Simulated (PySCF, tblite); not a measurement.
# C₄H₆: changes of charge, part 2 of 2

tblite 0.8.0 and PySCF 2.14.0. Atoms count from 0. The steps go on from the part before.

### 12 Relaxing the molecule at PBE0-D3(BJ)/def2-SVP

This step treats C4H6+ (doublet), labelled `C[C]=[C+]C` (the label fixes atoms and charge, not where charge and spin sit).

The job: settings as JSON, then the geometry in Å.

```
{"job": {"xc": "PBE0", "basis": "def2-SVP", "d3": "d3bj", "grid": 1, "kind": "geom"}, "charge": 1, "multiplicity": 2}
C      2.030593    -0.099970    -0.001516
C      0.621342    -0.013810     0.135611
C     -0.622905     0.052761     0.276718
C     -2.028210     0.117381     0.458962
H      2.586941     0.842075     0.101422
H      2.315141    -0.726326    -0.879371
H      2.329031    -0.789346     0.849244
H     -2.566241    -0.466291    -0.324267
H     -2.445121     1.111707     0.671679
H     -2.199112    -0.545387     1.364600
```

Output:

```text
step   0  E = -155.33094048  max force = 0.021216
step   1  E = -155.33138050  max force = 0.014339
step   2  E = -155.33308178  max force = 0.003200
step   3  E = -155.33321581  max force = 0.001601
step   4  E = -155.33327278  max force = 0.000657
step   5  E = -155.33327570  max force = 0.000249
optimisation converged
```

It took 23 s on 1 thread of Arm Neoverse V1, shared host.

Along the way:

```csv
step,energy from step 0 (eV),largest force component (eV/Å)
0,0.0000,1.0910
1,-0.0120,0.7373
2,-0.0583,0.1646
3,-0.0619,0.0823
4,-0.0635,0.0338
5,-0.0635,0.0128
```

Distances of close pairs at the start and the end, largest changes first:

```csv
bond,before (Å),after (Å),change (Å)
C3–H9,1.135,1.111,-0.024
C0–H6,1.135,1.111,-0.024
C0–H5,1.115,1.100,-0.016
C3–H7,1.115,1.100,-0.015
C0–H4,1.099,1.110,+0.012
C3–H8,1.099,1.110,+0.011
C1–C2,1.254,1.254,-0.000
C0–C1,1.419,1.418,-0.000
```

The final coordinates are the input of the step that follows.

```csv
at the end point,value
point group (found at 0.08 Å tolerance),C2v
"rotational constants (GHz, main isotopes)","77.619, 3.401, 3.393"
⟨S²⟩,0.752
```

### 13 Harmonic vibrations (C4H6+ (doublet), C[C]=[C+]C): PBE0-D3(BJ)/def2-SVP

The job: settings as JSON, then the geometry in Å.

```
{"job": {"xc": "PBE0", "basis": "def2-SVP", "d3": "d3bj", "grid": 2, "kind": "hessian"}, "charge": 1, "multiplicity": 2}
C      2.027799    -0.173448     0.010463
C      0.618820    -0.098685     0.154808
C     -0.625174    -0.030629     0.294527
C     -2.030917     0.048155     0.466026
H      2.459844     0.844317     0.113339
H      2.340530    -0.637285    -0.936300
H      2.448103    -0.731669     0.874208
H     -2.592979    -0.369568    -0.381849
H     -2.317771     1.105393     0.647700
H     -2.307142    -0.470452     1.408916
```

Output:

```text
coarse grid: 8064 points
cycle   1  E = -155.2960870816  dE =  6.173e-01  |g| = 1.525e-01  |ddm| = 2.307e+00
cycle   2  E = -155.2974376214  dE = -1.351e-03  |g| = 1.432e-01  |ddm| = 4.244e-01
cycle   3  E = -155.3088650607  dE = -1.143e-02  |g| = 3.234e-02  |ddm| = 1.597e-01
cycle   4  E = -155.3094453776  dE = -5.803e-04  |g| = 3.907e-03  |ddm| = 3.354e-02
cycle   5  E = -155.3094591146  dE = -1.374e-05  |g| = 1.606e-03  |ddm| = 6.737e-03
cycle   6  E = -155.3094613542  dE = -2.240e-06  |g| = 6.233e-04  |ddm| = 2.334e-03
final grid: 77064 points
cycle   7  E = -155.3332787695  dE = -1.283e-05  |g| = 3.414e-03  |ddm| = 1.239e-02
cycle   8  E = -155.3332786299  dE =  1.396e-07  |g| = 3.529e-03  |ddm| = 5.758e-03
cycle   9  E = -155.3332846991  dE = -6.069e-06  |g| = 5.470e-04  |ddm| = 2.995e-03
cycle  10  E = -155.3332848634  dE = -1.643e-07  |g| = 1.012e-04  |ddm| = 5.282e-04
cycle  11  E = -155.3332848708  dE = -7.423e-09  |g| = 4.977e-05  |ddm| = 1.465e-04
cycle  12  E = -155.3332848757  dE = -4.868e-09  |g| = 1.948e-05  |ddm| = 1.108e-04
cycle  13  E = -155.3332848804  dE = -4.760e-09  |g| = 1.775e-05  |ddm| = 1.389e-04
cycle  14  E = -155.3332848892  dE = -8.771e-09  |g| = 1.545e-05  |ddm| = 2.839e-04
cycle  15  E = -155.3332849074  dE = -1.816e-08  |g| = 9.652e-06  |ddm| = 8.028e-04
cycle  16  E = -155.3332849159  dE = -8.504e-09  |g| = 3.551e-06  |ddm| = 8.360e-04
cycle  17  E = -155.3332849164  dE = -4.706e-10  |g| = 1.486e-06  |ddm| = 2.157e-04
cycle  18  E = -155.3332849164  dE = -1.006e-11  |g| = 4.369e-07  |ddm| = 2.892e-05
converged SCF energy = -155.3332849164

mode    cm-1
  1    -215.7
  2     -44.0
  3     209.3
  4     269.1
  5     383.5
  6     432.7
  7     748.0
  8     913.3
  9     966.4
 10    1005.2
 11    1220.9
 12    1237.1
 13    1274.7
 14    1276.6
 15    1351.5
 16    1396.7
 17    1414.9
 18    2258.1
 19    2982.1
 20    2991.1
 21    2995.9
 22    3050.9
 23    3172.2
 24    3172.2
ZPE 209.240  H(298)-E 227.814  G(298)-E 136.318 kJ/mol  S 306.88 J/(mol K)
```

Wall time 5.5 min (1 thread of Arm Neoverse V1, shared host); peak memory 1.5 GiB.

Zero-point energy 209.24 kJ/mol (xTB gave 198.42). The log holds an imaginary mode, so this geometry is no minimum and the value is not that of one.

### 14 Single point (C₄H₆): wB97X-D3(BJ)/ma-def2-TZVP

Geometry: PBE0-D3(BJ)/def2-SVP, that of another charge or spin state.

The job, as its differences from that of step 13:

```diff
@@ -1,2 +1,2 @@
-{"job": {"xc": "PBE0", "basis": "def2-SVP", "d3": "d3bj", "grid": 2, "kind": "hessian"}, "charge": 1, "multiplicity": 2}
+{"job": {"kind": "sp", "xc": "wB97X", "basis": "ma-def2-TZVP", "d3": "d3bj", "grid": 2}, "charge": 0, "multiplicity": 1}
 C      2.027799    -0.173448     0.010463
```

Output:

```text
coarse grid: 8064 points
cycle   1  E = -156.0978126499  dE =  4.687e-01  |g| = 2.396e-01  |ddm| = 3.177e+00
cycle   2  E = -156.1128612077  dE = -1.505e-02  |g| = 1.168e-01  |ddm| = 1.294e+00
cycle   3  E = -156.1161960807  dE = -3.335e-03  |g| = 2.859e-02  |ddm| = 1.820e-01
cycle   4  E = -156.1164415600  dE = -2.455e-04  |g| = 5.042e-03  |ddm| = 1.010e-01
cycle   5  E = -156.1164491856  dE = -7.626e-06  |g| = 1.697e-03  |ddm| = 2.127e-02
final grid: 77064 points
cycle   6  E = -156.1034361849  dE = -2.780e-05  |g| = 1.443e-03  |ddm| = 2.389e-01
cycle   7  E = -156.1034366062  dE = -4.213e-07  |g| = 5.480e-04  |ddm| = 1.563e-02
cycle   8  E = -156.1034366580  dE = -5.178e-08  |g| = 2.726e-04  |ddm| = 2.171e-03
cycle   9  E = -156.1034366734  dE = -1.543e-08  |g| = 1.151e-04  |ddm| = 5.862e-04
cycle  10  E = -156.1034366766  dE = -3.128e-09  |g| = 1.718e-05  |ddm| = 1.199e-04
converged SCF energy = -156.1034366766
```

It took 5.9 s on 1 thread of Arm Neoverse V1, shared host; peak memory 0.58 GiB.

### 15 Single point (C4H6+ (doublet), C[C]=[C+]C): wB97X-D3(BJ)/ma-def2-TZVP

Geometry: PBE0-D3(BJ)/def2-SVP.

The job, as its differences from that of step 14:

```diff
@@ -1,2 +1,2 @@
-{"job": {"kind": "sp", "xc": "wB97X", "basis": "ma-def2-TZVP", "d3": "d3bj", "grid": 2}, "charge": 0, "multiplicity": 1}
+{"job": {"kind": "sp", "xc": "wB97X", "basis": "ma-def2-TZVP", "d3": "d3bj", "grid": 2}, "charge": 1, "multiplicity": 2}
 C      2.027799    -0.173448     0.010463
```

Output:

```text
final grid: 77064 points
cycle   1  E = -155.7515442109  dE = -3.178e-02  |g| = 1.681e-01  |ddm| = 9.404e-01
cycle   2  E = -155.7605403661  dE = -8.996e-03  |g| = 1.112e-01  |ddm| = 5.431e-01
cycle   3  E = -155.7669202431  dE = -6.380e-03  |g| = 9.552e-03  |ddm| = 1.842e-01
cycle   4  E = -155.7670068938  dE = -8.665e-05  |g| = 4.494e-03  |ddm| = 1.581e-02
cycle   5  E = -155.7670414479  dE = -3.455e-05  |g| = 1.250e-03  |ddm| = 1.738e-02
cycle   6  E = -155.7670465813  dE = -5.133e-06  |g| = 3.801e-04  |ddm| = 6.008e-03
cycle   7  E = -155.7670469519  dE = -3.706e-07  |g| = 9.466e-05  |ddm| = 2.914e-03
cycle   8  E = -155.7670469682  dE = -1.639e-08  |g| = 2.935e-05  |ddm| = 2.634e-04
cycle   9  E = -155.7670469696  dE = -1.308e-09  |g| = 1.481e-05  |ddm| = 1.739e-04
converged SCF energy = -155.7670469696
```

Run time: 13 s. Hardware: 1 thread of Arm Neoverse V1, shared host; peak memory 0.63 GiB.

### 16 Single point (C₄H₆): wB97X-D3(BJ)/ma-def2-TZVP in tetrahydrofuran

Geometry: PBE0-D3(BJ)/def2-SVP.

The job: settings as JSON, then the geometry in Å.

```
{"job": {"kind": "sp", "xc": "wB97X", "basis": "ma-def2-TZVP", "d3": "d3bj", "grid": 2, "solvent": "tetrahydrofuran"}, "charge": 0, "multiplicity": 1}
C      2.046619    -0.101710     0.025287
C      0.603147    -0.029191     0.189900
C     -0.599675     0.031319     0.327016
C     -2.043193     0.103752     0.491626
H      2.502600     0.900796     0.048576
H      2.316351    -0.568238    -0.935485
H      2.510905    -0.697659     0.827015
H     -2.566700    -0.323246    -0.378482
H     -2.380607     1.146227     0.605141
H     -2.372003    -0.451956     1.384131
```

Output:

```text
final grid: 77064 points
cycle   1  E = -156.1171841161  dE = -3.339e-04  |g| = 9.518e-03  |ddm| = 2.800e-01
cycle   2  E = -156.1172175578  dE = -3.344e-05  |g| = 4.962e-03  |ddm| = 6.501e-02
cycle   3  E = -156.1172247149  dE = -7.157e-06  |g| = 1.063e-03  |ddm| = 1.251e-02
cycle   4  E = -156.1172257272  dE = -1.012e-06  |g| = 3.231e-04  |ddm| = 8.866e-03
cycle   5  E = -156.1172257634  dE = -3.618e-08  |g| = 7.360e-05  |ddm| = 1.059e-03
cycle   6  E = -156.1172257661  dE = -2.661e-09  |g| = 2.002e-05  |ddm| = 3.233e-04
converged SCF energy = -156.1172257661
```

Wall time 6.9 s (1 thread of Arm Neoverse V1, shared host); peak memory 0.63 GiB.

### 17 Single point (C₄H₆+ (doublet), C[C]=[C+]C): wB97X-D3(BJ)/ma-def2-TZVP in tetrahydrofuran

Geometry: PBE0-D3(BJ)/def2-SVP.

The job: settings as JSON, then the geometry in Å.

```
{"job": {"kind": "sp", "xc": "wB97X", "basis": "ma-def2-TZVP", "d3": "d3bj", "grid": 2, "solvent": "tetrahydrofuran"}, "charge": 1, "multiplicity": 2}
C      2.027799    -0.173448     0.010463
C      0.618820    -0.098685     0.154808
C     -0.625174    -0.030629     0.294527
C     -2.030917     0.048155     0.466026
H      2.459844     0.844317     0.113339
H      2.340530    -0.637285    -0.936300
H      2.448103    -0.731669     0.874208
H     -2.592979    -0.369568    -0.381849
H     -2.317771     1.105393     0.647700
H     -2.307142    -0.470452     1.408916
```

Output:

```text
final grid: 77064 points
cycle   1  E = -155.8474647554  dE = -1.466e-04  |g| = 4.047e-03  |ddm| = 3.786e-01
cycle   2  E = -155.8474756624  dE = -1.091e-05  |g| = 1.754e-03  |ddm| = 7.350e-02
cycle   3  E = -155.8474776415  dE = -1.979e-06  |g| = 5.360e-04  |ddm| = 1.416e-02
cycle   4  E = -155.8474779295  dE = -2.881e-07  |g| = 1.749e-04  |ddm| = 8.206e-03
cycle   5  E = -155.8474779712  dE = -4.167e-08  |g| = 7.030e-05  |ddm| = 1.542e-03
cycle   6  E = -155.8474779857  dE = -1.451e-08  |g| = 2.715e-05  |ddm| = 3.349e-04
cycle   7  E = -155.8474779888  dE = -3.100e-09  |g| = 1.430e-05  |ddm| = 1.669e-04
converged SCF energy = -155.8474779888
```

It took 11 s on 1 thread of Arm Neoverse V1, shared host; peak memory 0.63 GiB.

### 18 Changes of charge: wB97X-D3(BJ)/ma-def2-TZVP

This step combines the energies above: geometries from PBE0-D3(BJ)/def2-SVP, zero-point and thermal terms from PBE0-D3(BJ)/def2-SVP.

The job: settings as JSON, then the geometry in Å.

```
{"job": {"kind": "rx", "dirs": [1], "geom": {"xc": "PBE0", "basis": "def2-SVP", "d3": "d3bj", "grid": 1}, "hess": 1, "level": {"xc": "wB97X", "basis": "ma-def2-TZVP", "d3": "d3bj", "solvents": ["tetrahydrofuran"]}}, "charge": 0, "multiplicity": 1}
C      2.046619    -0.101710     0.025287
C      0.603147    -0.029191     0.189900
C     -0.599675     0.031319     0.327016
C     -2.043193     0.103752     0.491626
H      2.502600     0.900796     0.048576
H      2.316351    -0.568238    -0.935485
H      2.510905    -0.697659     0.827015
H     -2.566700    -0.323246    -0.378482
H     -2.380607     1.146227     0.605141
H     -2.372003    -0.451956     1.384131
```

Output (the driver's rows laid out field by field):

```text
ionisation and electron attachment, wB97X-D3(BJ)/ma-def2-TZVP // PBE0-D3(BJ)/def2-SVP

row 1
  change                  oxidation
  charge                  1
  multiplicity            2
  vertical_ev             9.5277
  vertical_s2             0.752
  formula                 C4H6
  smiles                  C[C]=[C+]C
  kept                    yes
  pieces                  1
  point_group             C2v
  faults                  imaginary_mode
  adiabatic_electronic_ev 9.4213
  adiabatic_ev            9.2986
  free_energy_ev          9.2492
  s2                      0.752
  bonds_moved             1 2 1.212 1.254; 2 3 1.455 1.418; 0 1 1.455 1.418; 0 6 1.102 1.111
  spin_on                 2 C 0.417; 1 C 0.417
  charge_moved            1 C 0.295; 2 C 0.295; 6 H 0.082; 9 H 0.082
  vertical_back_ev        9.1536
  relaxation_parent_ev    0.2677
  relaxation_ion_ev       0.1064
  reorganisation_ev       0.3741
  solution                solvent tetrahydrofuran, absolute_potential_v 7.1681, solvation_parent_kj -10.38, solvation_ion_kj -211.17
```

Wall time 18 min (1 thread of Arm Neoverse V1, shared host); peak memory 0.63 GiB.

Energy taken up on oxidation, or given off on reduction (eV; adiabatic with zero-point energy):

```csv
change,product,vertical,adiabatic,free energy,reorganisation,⟨S²⟩
oxidation (multiplicity 2),C[C]=[C+]C,9.53,9.30,9.25,0.37,0.75
```

On oxidation to multiplicity 2 charge changes most on C1 (+0.29 e), C2 (+0.29 e), H6 (+0.08 e); the spin sits on C2 (0.42), C1 (0.42); the bond C1–C2 goes from 1.212 to 1.254 Å; the absolute potential is 7.17 V in tetrahydrofuran.

The driver flags rows whose values are rough: an imaginary mode (oxidation).

### 19 Results

The summary covers parts 1 to 2.

| quantity | value |
| --- | --- |
| strongest single infrared mode (GFN2-xTB) | 3006 cm⁻¹, 68 km/mol |
| zero-point energy (GFN2-xTB) | 51.8 kcal/mol |
| point group | D3h |
| rotational constants (main isotopes) | 79.31, 3.36, 3.36 GHz |
| surface potential, least and greatest | -0.97 V and 0.79 V |
| ionisation energy (wB97X-D3(BJ)/ma-def2-TZVP) | vertical 9.53 eV, adiabatic 9.30 eV |

The lowest mode is slightly imaginary (7i cm⁻¹), a soft motion within the noise of the Hessian, so the minimum is not strictly shown. GFN2-xTB is a fitted tight-binding method: band positions and strengths are rough. Its intensities can rank the bands wrongly. The optimisation took 2 steps and gained 0.037 eV; among the close pairs (by a distance rule), C1–C2 changed most, from 1.198 to 1.212 Å (PBE0/def2-SVP). At wB97X-D3(BJ)/ma-def2-TZVP, relaxation with the zero-point term after oxidation moves the energy taken up from 9.53 eV (vertical) to 9.30 eV (adiabatic, with zero-point energy). The driver flags rows whose values are rough: an imaginary mode (oxidation).
